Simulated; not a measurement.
Input file:

```yaml
crystal:
  periodic: [false, false, false]
  atoms:
    - {symbol: Sc, position_ang: [0.000000, 0.000000, 0.000000]}
    - {symbol: B, position_ang: [0.000000, 0.000000, 5.803000]}
basis:
  gaussian: {orbitals: def2-mTZVP}
magnetization: {spin_polarized: false, initial_magnetization: 2}
hamiltonian: {pseudopotentials: {relativity: scalar}}
correlation: {method: ccsdt, electrons: outside_noble_gas}
accuracy: high
scf: {lower_state_search: light}
```

```sh
$ dft run in.yaml --threads 1 --pin off --events-out ev --progress --plain --max-ram 2393MiB
```

Output:

```
1046 factors; integrals over basis functions are off by at most 1.1e-8 eV
mean field evaluation 1: about -21416.9435 eV, gradient 1.8e1 eV
mean field evaluation 2: about -21416.9466 eV, gradient 1.8e1 eV
mean field evaluation 4: about -21411.1437 eV, gradient 3.0e1 eV
mean field evaluation 8: about -21423.3374 eV, gradient 6.0e0 eV
mean field evaluation 16: about -21423.5355 eV, gradient 2.4e-5 eV
mean field evaluation 32: about -21417.1604 eV, gradient 1.5e1 eV
mean field evaluation 64: about -21423.5355 eV, gradient 2.4e-3 eV
mean field evaluation 96: about -21423.5313 eV, gradient 5.7e-8 eV
mean field evaluation 128: about -21423.5338 eV, gradient 2.4e-2 eV
mean field evaluation 160: about -21423.5355 eV, gradient 6.5e-3 eV
...
cycle 290  -2.56876592 eV  change   2.8e-10 eV  update   1.7e-7
cycle 291  -2.56876592 eV  change   1.4e-10 eV  update   3.4e-7
cycle 292  -2.56876592 eV  change  -3.3e-11 eV  update   9.6e-8
cycle 293  -2.56876592 eV  change  -1.1e-10 eV  update   3.5e-7
cycle 294  -2.56876592 eV  change  -2.2e-10 eV  update   4.8e-7
cycle 295  -2.56876592 eV  change  -2.2e-10 eV  update   1.9e-7
cycle 296  -2.56876592 eV  change  -1.7e-10 eV  update   1.3e-7
cycle 297  -2.56876592 eV  change  -2.4e-11 eV  update   5.7e-8
cycle 298  -2.56876592 eV  change   8.2e-11 eV  update   2.5e-7
cycle 299  -2.56876592 eV  change   1.3e-10 eV  update   2.6e-7
Error: not converged in 300 cycles: update norm 2.379e-8, energy change 9.461e-12 eV, smallest ratio of the change in the update to the step in singles and doubles: 4.2e-3
```

The run gave no result to rely on (not converged).

Ran on 1 thread of Arm Neoverse N1, shared host: 8.6 min wall, 0.23 GiB peak host memory.
